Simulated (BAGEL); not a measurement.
**UHF/6-31G(d) (density fitting with qzvpp-jkfit, spherical functions) run of AlH2O (SMILES [O][AlH2])**

Aim: the vertical doublet–quartet gap of AlH2O at UHF/6-31G* (density fitting with qzvpp-jkfit, spherical functions), from 2 runs. 

The calculation is run with BAGEL 1.2.2.

4 further runs of the same task are left out: 2 that didn't finish, 2 set aside as unsound or not needed.

### Step 1. The structure to begin with

AlH2O: 4 atoms, total charge 0, spin state doublet. As SMILES, `[O][AlH2]`. Geometry: relaxed at PBE0-D4/def2-TZVP.

Bond lengths: O1–Al2 1.727 Å, Al2–H3 1.578 Å, Al2–H4 1.578 Å. Angles: O1–Al2–H3 115.8°, O1–Al2–H4 115.8°, H3–Al2–H4 128.3°.

### Step 2. The energy at UHF/6-31G(d) (density fitting with qzvpp-jkfit, spherical functions)

Input file input.json:

```json
{ "bagel" : [

{
  "title" : "molecule",
  "basis" : "6-31gs.json",
  "df_basis" : "qzvpp-jkfit",
  "angstrom" : true,
  "geometry" : [
    { "atom" : "O", "xyz" : [    0.062600,   -0.856300,    1.401400 ] },
    { "atom" : "Al", "xyz" : [    0.011300,    0.029900,   -0.080400 ] },
    { "atom" : "H", "xyz" : [   -1.149600,   -0.360800,   -1.076000 ] },
    { "atom" : "H", "xyz" : [    1.131100,    1.126800,   -0.265300 ] }
  ]
},
{ "title" : "uhf", "nopen" : 1 },
{ "title" : "print", "file" : "orbitals.molden", "orbitals" : true }

]}
```

The basis set 6-31G* is read from a file made from the Basis Set Exchange's data (not shown).

Launch:

```bash
$ BAGEL_NUM_THREADS=1 BAGEL input.json > input.out
```

Output:

```text
* using 1 threads per process

  ===============================================================
  ===============================================================

  *** Geometry ***

  { "atom" : "O", "xyz" : [      0.118297,     -1.618172,      2.648262 ] },
  { "atom" : "Al", "xyz" : [      0.021354,      0.056503,     -0.151934 ] },
  { "atom" : "H", "xyz" : [     -2.172429,     -0.681813,     -2.033345 ] },
  { "atom" : "H", "xyz" : [      2.137469,      2.129343,     -0.501344 ] },

  Number of auxiliary basis functions:      241

  Since a DF basis is specified, we compute 2- and 3-index integrals:
    o Being stored without compression. Storage requirement is 0.002 GB

  Number of basis functions:       36
  Number of electrons      :       23

    * METHOD: MOLECULE                             0.04

  *** Open-shell HF ***

  === Nuclear Repulsion ===
    43.7851309715

      * DIIS with orbital gradients will be used.

  === UHF iteration (6-31gs.json) ===
      0       -317.28834425          0.11397351           0.01
      1       -316.20917801          0.22284447           0.01
      2       -316.10409531          0.21186249           0.01
      3       -317.82566760          0.02312293           0.01
      4       -317.88432216          0.01367745           0.01
      5       -317.90598489          0.00196459           0.01
      6       -317.90717462          0.00056552           0.01
      7       -317.90755263          0.00010456           0.01
      8       -317.90763731          0.00005064           0.01
      9       -317.90766983          0.00002322           0.01
     10       -317.90767597          0.00000555           0.01
     11       -317.90767603          0.00000136           0.01
     12       -317.90767604          0.00000019           0.01
     13       -317.90767604          0.00000005           0.01
     14       -317.90767604          0.00000003           0.01
     15       -317.90767604          0.00000002           0.01
     16       -317.90767604          0.00000001           0.01
     17       -317.90767604          0.00000001           0.01
     18       -317.90767604          0.00000001           0.01
    * SCF iteration converged.

    * S^2 (UHF) is 0.7570

    * Permanent dipole moment:
           (    0.020861,    -0.363196,     0.607519) a.u.

    * METHOD: UHF                                  0.20

    * METHOD: PRINT                                0.00

  ===============================================================
```

Run time: 0.36 s. Hardware: 1 thread of Arm Neoverse V1, shared host.

### Step 3. The quartet at the same level

Input file job.json:

```json
{ "bagel" : [

{
  "title" : "molecule",
  "basis" : "6-31gs.json",
  "df_basis" : "qzvpp-jkfit",
  "angstrom" : true,
  "geometry" : [
    { "atom" : "O", "xyz" : [       0.062600,      -0.856300,       1.401400 ] },
    { "atom" : "Al", "xyz" : [       0.011300,       0.029900,      -0.080400 ] },
    { "atom" : "H", "xyz" : [      -1.149600,      -0.360800,      -1.076000 ] },
    { "atom" : "H", "xyz" : [       1.131100,       1.126800,      -0.265300 ] }
  ]
},

{
  "title" : "uhf",
  "nopen" : 3
},

{
  "title" : "print",
  "file" : "orbitals.molden",
  "orbitals" : true
}

]}
```

The basis set 6-31G* is read from a file made from the Basis Set Exchange's data (not shown).

Launch:

```bash
$ BAGEL_NUM_THREADS=1 BAGEL job.json > job.out
```

Output:

```text
* using 1 threads per process

  ===============================================================
  ===============================================================

  *** Geometry ***

  { "atom" : "O", "xyz" : [      0.118297,     -1.618172,      2.648262 ] },
  { "atom" : "Al", "xyz" : [      0.021354,      0.056503,     -0.151934 ] },
  { "atom" : "H", "xyz" : [     -2.172429,     -0.681813,     -2.033345 ] },
  { "atom" : "H", "xyz" : [      2.137469,      2.129343,     -0.501344 ] },

  Number of auxiliary basis functions:      241

  Since a DF basis is specified, we compute 2- and 3-index integrals:
    o Being stored without compression. Storage requirement is 0.002 GB

  Number of basis functions:       36
  Number of electrons      :       23

    * METHOD: MOLECULE                             0.04

  *** Open-shell HF ***

  === Nuclear Repulsion ===
    43.7851309715

      * DIIS with orbital gradients will be used.

  === UHF iteration (6-31gs.json) ===
      0       -317.25386093          0.09096417           0.01
      1       -317.08655085          0.12138416           0.01
      2       -316.76377757          0.15176137           0.01
      3       -317.61135038          0.01475264           0.01
      4       -317.64070495          0.00910838           0.01
      5       -317.65994420          0.00329825           0.01
      6       -317.66332235          0.00355902           0.01
      7       -317.66820882          0.00144058           0.01
      8       -317.66913299          0.00079959           0.01
      9       -317.66952667          0.00040593           0.01
     10       -317.66952187          0.00025205           0.01
     11       -317.66956151          0.00007381           0.01
     12       -317.66956600          0.00003214           0.01
     13       -317.66956788          0.00001281           0.01
     14       -317.66956794          0.00000405           0.01
     15       -317.66956795          0.00000156           0.01
     16       -317.66956795          0.00000077           0.01
     17       -317.66956795          0.00000068           0.01
     18       -317.66956795          0.00000070           0.01
     19       -317.66956795          0.00000056           0.01
     20       -317.66956795          0.00000032           0.01
     21       -317.66956795          0.00000018           0.01
     22       -317.66956795          0.00000009           0.01
     23       -317.66956795          0.00000007           0.01
     24       -317.66956795          0.00000005           0.01
     25       -317.66956795          0.00000003           0.01
     26       -317.66956795          0.00000003           0.01
     27       -317.66956795          0.00000002           0.01
     28       -317.66956795          0.00000002           0.01
     29       -317.66956795          0.00000002           0.01
     30       -317.66956795          0.00000002           0.01
     31       -317.66956795          0.00000001           0.01
     32       -317.66956795          0.00000001           0.01
     33       -317.66956795          0.00000001           0.01
     34       -317.66956795          0.00000001           0.01
    * SCF iteration converged.

    * S^2 (UHF) is 3.7651

    * Permanent dipole moment:
           (   -0.039189,     0.684014,    -1.144946) a.u.

    * METHOD: UHF                                  0.33

    * METHOD: PRINT                                0.00

  ===============================================================
```

It took 0.5 s on 1 thread of Arm Neoverse V1, shared host.

### Step 4. Summary of results

Level: UHF/6-31G* (density fitting with qzvpp-jkfit, spherical functions).

```
                                        quantity          value
                           doublet: total energy  -317.90768 Eh
                          doublet: dipole moment         1.80 D
                                   doublet: ⟨S²⟩          0.757
                           quartet: total energy  -317.66957 Eh
                          quartet: dipole moment         3.39 D
                                   quartet: ⟨S²⟩          3.765
vertical energy of the quartet above the doublet       6.479 eV
```

What this shows: At this shape the quartet lies 6.48 eV (149 kcal/mol) above the doublet.
